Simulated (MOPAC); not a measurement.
MOPAC input (PM7):

```
PM7 FORCE THERMO(298,298) PRECISE LET GEO-OK AUX(PRECISION=9) THREADS=1
H3P

P     0.00232675 1    0.00127699 1    0.10173589 1
H    -0.00148345 1    1.32223349 1   -0.60899155 1
H     1.13174785 1   -0.68303699 1   -0.60973897 1
H    -1.17088418 1   -0.66148983 1   -0.55734709 1
```

From the last part of the output:

```
     H    4   2.912618   0.453312   0.453314   3.105352

          HEAT OF FORMATION =      -3.358520 KCALS/MOLE

          ZERO POINT ENERGY      14.989 KCAL/MOL

           NORMAL COORDINATE ANALYSIS (Total motion = 1 Angstrom)

   Root No.       1         2         3         4         5         6

                 1 A1      1 E       1 E       2 A1      2 E       2 E

                1074.4    1254.5    1254.5    2270.1    2315.6    2315.6

   x  P    1   -0.0136   -0.0044    0.0145   -0.0050   -0.0179    0.0049
   y  P    1   -0.0163   -0.0114   -0.0086   -0.0060    0.0102    0.0141
   z  P    1   -0.0203    0.0120   -0.0028   -0.0075    0.0038   -0.0146
   x  H    2    0.0346    0.0031   -0.0104    0.3266    0.4881   -0.1343
   y  H    2    0.2012    0.3601   -0.0228   -0.0283   -0.0017    0.0202
   z  H    2    0.2510   -0.2146   -0.2274   -0.0353   -0.0126   -0.0123
   x  H    3    0.1917    0.3255   -0.1395   -0.0863    0.0563    0.0815
   y  H    3    0.0700    0.0668   -0.0173    0.3163   -0.3565   -0.3449
   z  H    3    0.2510   -0.0900    0.2992   -0.0353    0.0170   -0.0047
   x  H    4    0.1917   -0.1947   -0.2954   -0.0863    0.0063   -0.0988
   y  H    4    0.2297   -0.0778    0.3032   -0.1034    0.0446   -0.1088
   z  H    4    0.1230   -0.0647    0.0153    0.3010   -0.1214    0.4657

           MASS-WEIGHTED COORDINATE ANALYSIS (NORMAL COORDINATES)

   Root No.       1         2         3         4         5         6

                 1 A1      1 E       1 E       2 A1      2 E       2 E

                1074.4    1254.5    1254.5    2270.1    2315.6    2315.6

   x  P    1   -0.1292   -0.0408    0.1358   -0.0484   -0.1572    0.0434
   y  P    1   -0.1548   -0.1062   -0.0802   -0.0580    0.0896    0.1242
   z  P    1   -0.1932    0.1124   -0.0265   -0.0723    0.0334   -0.1286
   x  H    2    0.0593    0.0053   -0.0176    0.5687    0.7725   -0.2134
   y  H    2    0.3447    0.6074   -0.0385   -0.0493   -0.0028    0.0321
   z  H    2    0.4301   -0.3621   -0.3844   -0.0615   -0.0199   -0.0196
   x  H    3    0.3285    0.5492   -0.2359   -0.1503    0.0892    0.1295
   y  H    3    0.1200    0.1127   -0.0293    0.5507   -0.5642   -0.5480
   z  H    3    0.4301   -0.1518    0.5058   -0.0615    0.0269   -0.0074
   x  H    4    0.3285   -0.3284   -0.4993   -0.1503    0.0100   -0.1569
   y  H    4    0.3936   -0.1312    0.5124   -0.1801    0.0705   -0.1729
   z  H    4    0.2108   -0.1092    0.0258    0.5241   -0.1922    0.7400

          DESCRIPTION OF VIBRATIONS

 VIBRATION          1    1A1         ATOM PAIR     ENERGY CONTRIBUTION    RADIAL
 FREQUENCY          1074.37         P 1 -- H 4         +33.3% ( 45.3%)      5.3%
 TRANSITION DIPOLE   0.0016         P 1 -- H 2         +33.3% ( 45.3%)      5.3%
 TRAVEL (Ang.)       0.3639         P 1 -- H 3         +33.3% ( 45.3%)      5.3%
 REDUCED MASS        0.4741
 EFFECTIVE MASS      1.9282
 FORCE CONSTANT      0.3224

 VIBRATION          3    1E          ATOM PAIR     ENERGY CONTRIBUTION    RADIAL
 FREQUENCY          1254.55         P 1 -- H 4         +54.8% ( 54.8%)      0.2%
 TRANSITION DIPOLE   0.1928         P 1 -- H 3         +31.9% ( 41.8%)      3.2%
 TRAVEL (Ang.)       0.3639         P 1 -- H 2         +13.3% ( 27.0%)     15.4%
 REDUCED MASS        0.4059
 EFFECTIVE MASS      1.3172
 FORCE CONSTANT      0.3764

 VIBRATION          4    2A1         ATOM PAIR     ENERGY CONTRIBUTION    RADIAL
 FREQUENCY          2270.11         P 1 -- H 2         +33.3% ( 57.8%)     99.9%
 TRANSITION DIPOLE   0.3422         P 1 -- H 3         +33.3% ( 57.8%)     99.9%
 TRAVEL (Ang.)       0.2989         P 1 -- H 4         +33.3% ( 57.8%)     99.9%
 REDUCED MASS        0.3324
 EFFECTIVE MASS      1.1145
 FORCE CONSTANT      1.0092

 VIBRATION          6    2E          ATOM PAIR     ENERGY CONTRIBUTION    RADIAL
 FREQUENCY          2315.62         P 1 -- H 4         +62.3% ( 78.6%)     98.7%
 TRANSITION DIPOLE   0.2090         P 1 -- H 3         +32.8% ( 57.0%)     96.6%
 TRAVEL (Ang.)       0.2403         P 1 -- H 2          +4.8% ( 21.9%)     76.4%
 REDUCED MASS        0.5045
 EFFECTIVE MASS      1.3472
 FORCE CONSTANT      1.5937

      SYMMETRY NUMBER FOR POINT-GROUP C3v =  3

          SYSTEM IS A GROUND STATE

 H3P

          MOLECULE IS NOT LINEAR

          THERE ARE  6 GENUINE VIBRATIONS IN THIS SYSTEM
          THIS THERMODYNAMICS CALCULATION IS LIMITED TO
          MOLECULES WHICH HAVE NO INTERNAL ROTATIONS

                    CALCULATED THERMODYNAMIC PROPERTIES
                                          *
   TEMP. (K)   PARTITION FUNCTION   H.O.F.    ENTHALPY  HEAT CAPACITY ENTROPY
                                   KCAL/MOL   CAL/MOLE    CAL/K/MOL  CAL/K/MOL

 298.00  VIB.     0.1010D+01                    34.3930     0.6562     0.1360
         ROT.     0.2354D+03                   888.2803     2.9808    13.8333
         INT.     0.2378D+03                   922.6733     3.6370    13.9692
         TRA.     0.1916D+27                  1480.4672     4.9680    36.4998
         TOT.                       -3.359    2403.1405     8.6050    50.4691

   *: NOTE: HEATS OF FORMATION ARE RELATIVE TO THE
            ELEMENTS IN THEIR STANDARD STATE AT 298K
              (=  Standard Enthalpy of Formation).

            Hvib:  Zero-point energy is not included.
                   frequencies of less than zero cm-1 are not included.
            Hrot = (3/2)RT
            Htra = (3/2)RT + pV = (5/2)RT

            Heat capacity is Cp, not Cv

          For more information, see: HTTP://OpenMOPAC.net/Manual/thermochemistry.html

           FORCE CONSTANT IN CARTESIAN COORDINATES (Millidynes/A)

    ATOM   CHEMICAL       X               Y               Z
   NUMBER   SYMBOL  FORCE CONSTANT  FORCE CONSTANT  FORCE CONSTANT

      1       P        3.753565        3.625142        3.389372
      2       H        3.037783        0.438432        0.401541
      3       H        0.555704        2.920511        0.401541
      4       H        0.555704        0.577961        2.744091

 **********************
 *                    *
 * JOB ENDED NORMALLY *
 *                    *
 **********************

 == MOPAC DONE ==
```
